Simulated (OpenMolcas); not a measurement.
# N2 (nitrogen) at 3 levels

We compute a comparison of 3 runs (M06-2X/STO-3G, PBE0/STO-3G, r2SCAN/STO-3G) of N2 (nitrogen). 

The calculation is run with OpenMolcas 26.06.

6 further runs of the same task are left out: 2 that didn't finish, 4 set aside as unsound or not needed.

### 1 The system as given

N2 has 2 atoms, charge 0, and is taken as a singlet. As SMILES, `N#N`. The N1–N2 distance was set to 2.724 Å, away from the relaxed value.

### 2 A single-point energy at M06-2X/STO-3G (run 1)

Input file run.inp:

```
* N2 Kohn-Sham DFT
>>> EXPORT MOLCAS_PRINT=2

&GATEWAY
  BasLib=$CurrDir
  Coord
  2
  bohr
  N      3.51867571    -1.13610524     1.81262908
  N     -0.87966751     0.28402584    -0.45315632
  Basis=STO-3G
  Group=NoSym

&SEWARD
  GridInput
  Grid=UltraFine
  End of Grid

&SCF
  KSDFT=M062X
  Thresholds=1e-10 1e-07 1e-07 1e-05
  PrOrbitals=1 1
```

The basis set STO-3G is read from a file made from the Basis Set Exchange's data (not shown).

Started as:

```
$ export MOLCAS_MEM=1860
$ pymolcas run.inp > run.log
```

Log:

```text
--- Start Module: gateway ---
[...]
--- Stop Module: gateway /rc=_RC_ALL_IS_WELL_ ---
--- Start Module: seward ---
[...]
      Basis functions           10
--- Stop Module: seward /rc=_RC_ALL_IS_WELL_ ---
[...]
--- Start Module: scf ---
[...]
       Convergence after   6 Iterations
[...]
::    Total KS-DFT energy                            -107.3425828957
[...]
      Total spin, S                                     0.0000000000
[...]
      Total electronic charge=   14.000000
      Total            charge=   -0.000000
[...]
      Dipole Moment (debye):
      Origin of the operator (angstrom)=    0.6983   -0.2255    0.3597
                   X=  8.0810E-11               Y= -2.6082E-11               Z=  4.1527E-11           Total=  9.4526E-11
      Quadrupole Moment (debye*angstrom):
[...]
--- Stop Module: scf /rc=_RC_ALL_IS_WELL_ ---
[...]
```

Run time: 3.3 s. Hardware: 1 thread of AMD EPYC 7R43 (Zen 3), shared host; peak memory 0.36 GiB.

### 3 A single-point energy at PBE0/STO-3G (run 2)

Input file run.inp:

```
* N2 Kohn-Sham DFT
&GATEWAY
BASLIB = $CurrDir
COORD
2
bohr
N      3.51867571    -1.13610524     1.81262908
N     -0.87966751     0.28402584    -0.45315632
BASIS = STO-3G
GROUP = NoSym
&SEWARD
GRIDINPUT
Grid=UltraFine
End of Grid
&SCF
KSDFT = PBE0
THRESHOLDS = 1e-10 1e-07 1e-07 1e-05
PRORBITALS = 1 1
```

The basis set STO-3G is read from a file made from the Basis Set Exchange's data (not shown).

Started as:

```
$ export MOLCAS_MEM=1860
$ pymolcas run.inp > run.log
```

Log:

```text
--- Start Module: gateway ---
[...]
--- Stop Module: gateway /rc=_RC_ALL_IS_WELL_ ---
--- Start Module: seward ---
[...]
      Basis functions           10
--- Stop Module: seward /rc=_RC_ALL_IS_WELL_ ---
--- Start Module: scf ---
[...]
       Convergence after   8 Iterations
[...]
::    Total KS-DFT energy                            -107.3161137537
[...]
      Total spin, S                                     0.0000000000
[...]
      Total electronic charge=   14.000000
      Total            charge=   -0.000000
[...]
      Dipole Moment (debye):
      Origin of the operator (angstrom)=    0.6983   -0.2255    0.3597
                   X=  1.2149E-08               Y= -3.9226E-09               Z=  6.2583E-09           Total=  1.4218E-08
      Quadrupole Moment (debye*angstrom):
[...]
--- Stop Module: scf /rc=_RC_ALL_IS_WELL_ ---
[...]
```

Run time: 3.3 s. Hardware: 1 thread of AMD EPYC 7R43 (Zen 3), shared host; peak memory 0.37 GiB.

### 4 A single-point energy at r2SCAN/STO-3G (run 3)

Input file run.input:

```
* N2 Kohn-Sham DFT

&GATEWAY
  BasLib=$CurrDir
  Coord
  2
  bohr
  N      3.51867571    -1.13610524     1.81262908
  N     -0.87966751     0.28402584    -0.45315632
  Basis=STO-3G
  Group=NoSym

&SEWARD
  GridInput
  Grid=UltraFine
  End of Grid

&SCF
  KSDFT=2
  1.0 MGGA_X_R2SCAN
  1.0 MGGA_C_R2SCAN
  Thresholds=1e-10 1e-07 1e-07 1e-05
  PrOrbitals=1 1
```

The basis set STO-3G is read from a file made from the Basis Set Exchange's data (not shown).

Started as:

```
$ export MOLCAS_MEM=1860
$ pymolcas run.input > run.log
```

Log:

```text
--- Start Module: gateway ---
[...]
--- Stop Module: gateway /rc=_RC_ALL_IS_WELL_ ---
--- Start Module: seward ---
[...]
      Basis functions           10
--- Stop Module: seward /rc=_RC_ALL_IS_WELL_ ---
[...]
--- Start Module: scf ---
[...]
       Convergence after   7 Iterations
[...]
::    Total KS-DFT energy                            -107.4591464013
[...]
      Total spin, S                                     0.0000000000
[...]
      Total electronic charge=   14.000000
      Total            charge=   -0.000000
[...]
      Dipole Moment (debye):
      Origin of the operator (angstrom)=    0.6983   -0.2255    0.3597
                   X=  7.6491E-11               Y= -2.4683E-11               Z=  3.9278E-11           Total=  8.9458E-11
      Quadrupole Moment (debye*angstrom):
[...]
--- Stop Module: scf /rc=_RC_ALL_IS_WELL_ ---
[...]
```

Run time: 3.6 s. Hardware: 1 thread of AMD EPYC 7R43 (Zen 3), shared host; peak memory 0.37 GiB.

### 5 The series

```tsv
run	level	energy (Eh)	dipole moment (D)	HOMO energy (eV)	LUMO energy (eV)	wall time
1	M06-2X/STO-3G	-107.342583	0.00	-4.19	-1.16	3.3 s
2	PBE0/STO-3G	-107.316114	0.00	-3.61	-2.09	3.3 s
3	r2SCAN/STO-3G	-107.459146	0.00	-3.11	-2.88	3.6 s
```

### 6 What came out

| quantity | value |
| --- | --- |
| run 3: total energy | -107.45915 Eh |
| run 3: dipole moment | 0.00 D |
| run 3: HOMO energy | -3.11 eV |
| run 3: LUMO energy | -2.88 eV |
| run 3: HOMO–LUMO gap | 0.23 eV |

The HOMO–LUMO gap runs from 0.23 eV (r2SCAN/STO-3G) to 3.02 eV (M06-2X/STO-3G). Totals of different functionals can't be ranked against each other. In runs 1, 2, 3 the basis is minimal, so the values are rough. In runs 1, 2, 3 a closed-shell determinant meets a far-stretched bond, which it describes badly. All runs together took 10 s, the longest 3.6 s.
